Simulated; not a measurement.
System: aluminum atom, Al (charge 0, doublet).

Parts of the frozen-core correlation energy in def2-SVP (unnamed code hartree). Frozen orbitals: 5; correlated occupied orbitals by spin: 2 and 1; virtual: 11 and 12. UHF or UKS for open shells. No spin-orbit coupling. Non-relativistic.

| term | value |
|---|---|
| reference (HF) | -241.78934 |
| MP2 opposite-spin | -0.02732 |
| MP2 same-spin | -0.00172 |
| CCSD correlation | -0.04355 |
| (T) | -0.00058 |
| CCSDT minus CCSD(T) | -0.00025 |
| T1 diagnostic | 0.013 |
| largest doubles amplitude | 0.117 |
| <S^2> of the reference | 0.758 |
